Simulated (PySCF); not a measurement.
Level of theory: core-valence-separated Tamm–Dancoff BHandHLYP/aug-pcX-1 (pcseg-1 on H) in PySCF, non-relativistic, gas phase, PBE0-D3(BJ)/def2-SVP geometry. BHandHLYP without relativity tends to put these K edges a few eV too low, so spacings mean more than positions.

Main lines of an unknown, eV (oscillator strength): C K: 282.8 (0.063), 283.1 (0.061), 284.1 (0.064), 284.1 (0.065), 286.0 (0.011); N K: 397.3 (0.063), 397.4 (0.063). Listed: the first five lines at most of each edge with a tenth or more of its strongest line's intensity; roots within 0.03 eV on the same or equivalent atoms are summed. Only the lowest roots were sought, and the top ones are left out.

Question: Which candidate gives them?
A. `C/C=C\CC#N`
B. `N(C(=C)C=C)=C`
C. `C=N[C@H]1CC1=C`
D. `Cn1cccc1`

Answer: A. 

- `C/C=C\CC#N`: C K: 282.8 (0.063), 283.1 (0.061), 284.1 (0.064), 284.1 (0.065), 286.0 (0.011); N K: 397.3 (0.063), 397.4 (0.063). First C line listed at 282.8 eV, hole on the alkene CH carbon (1s→π*); first N line listed at 397.3 eV, hole on the nitrile nitrogen (1s→π*).
- `C=N[C@H]1CC1=C`: C K: 282.7 (0.057), 282.8 (0.064), 282.9 (0.061), 285.3 (0.007), 285.8 (0.007); N K: 396.2 (0.063), 400.9 (0.007). First C line listed at 282.7 eV, hole on the terminal =CH2 carbon (1s→π*); first N line listed at 396.2 eV, hole on the imine nitrogen.
- `C=CC(=C)N=C`: C K: 282.2 (0.058), 282.3 (0.054), 282.7 (0.066), 282.7 (0.052), 283.6 (0.059); N K: 396.1 (0.059). First C line listed at 282.2 eV, hole on the terminal =CH2 carbon (1s→π*); first N line listed at 396.1 eV, hole on the imine nitrogen.
- `Cn1cccc1`: C K: 283.8 (0.113), 284.3 (0.121), 285.5 (0.028), 286.2 (0.036), 286.5 (0.012); N K: 400.0 (0.040), 402.6 (0.013). First C line listed at 283.8 eV, hole on the aromatic CH carbon; first N line listed at 400.0 eV, hole on the pyrrole-type nitrogen (1s→π*).

One conformer each; other structures than these candidates weren't tested.

The values belong to the conformer `[CH3:1]/[CH:2]=[CH:3]\[CH2:4][C:5]#[N:6]`: C2–C3–C4–C5 118°.

Run times: 4 timed runs behind this (inputs of 13 atoms) needed 11 to 47 s of wall time each, on one thread of AMD EPYC 9R14 or Arm Neoverse V1 (where recorded). Some hosts were shared with other jobs.
